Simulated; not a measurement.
The first iterations of a band of BClFH (4 atoms, charge 0, multiplicity 1).

Level of theory: RKS PBE0-D4/def2-SVPD.

| Item | Value |
| --- | --- |
| movable images | 5 |
| climbing image | yes |
| spring | 5.0 eV/Å² |
| optimiser | quadratic models (default) |
| start path | through a guess of the saddle point |
| force threshold | 0.05 eV/Å |
| iteration limit | 60 |
| end points | relaxed |

First end point:

```xyz
4
Properties=species:S:1:pos:R:3
B 0.253 0.000 0.190
H 0.213 0.000 1.388
F 1.408 0.000 -0.442
Cl -1.218 0.000 -0.756
```

Last end point:

```xyz
4
Properties=species:S:1:pos:R:3
B -0.590 0.000 -0.189
H 1.260 0.000 0.539
F 2.144 0.000 0.872
Cl -2.158 0.000 -0.843
```

| iteration | highest image above the first end (eV) | largest band force component (eV/Å) |
| --- | --- | --- |
| 1 | 5.742 | 7.038 |
| 2 | 5.762 | 3.434 |
| 3 | 4.991 | 1.993 |
| 4 | 4.937 | 3.116 |

Problem. Does the band converge within its limit, and where does its top end?

Solution. The run converged. It ended after 13 iterations with the highest image 4.701 eV above the first end. Neighbouring images differ by up to 2.7 eV, so the band resolves the path poorly. A vibrational analysis at the climbing image gives one clearly imaginary mode, 1167i cm⁻¹: a first-order saddle point. The orbitals stay closed-shell, which can raise the energy where a bond breaks towards radicals; this wasn't checked here.

Run time: 51 s on 2 threads of Arm Neoverse V1 (shared host), peak memory 0.13 GiB.
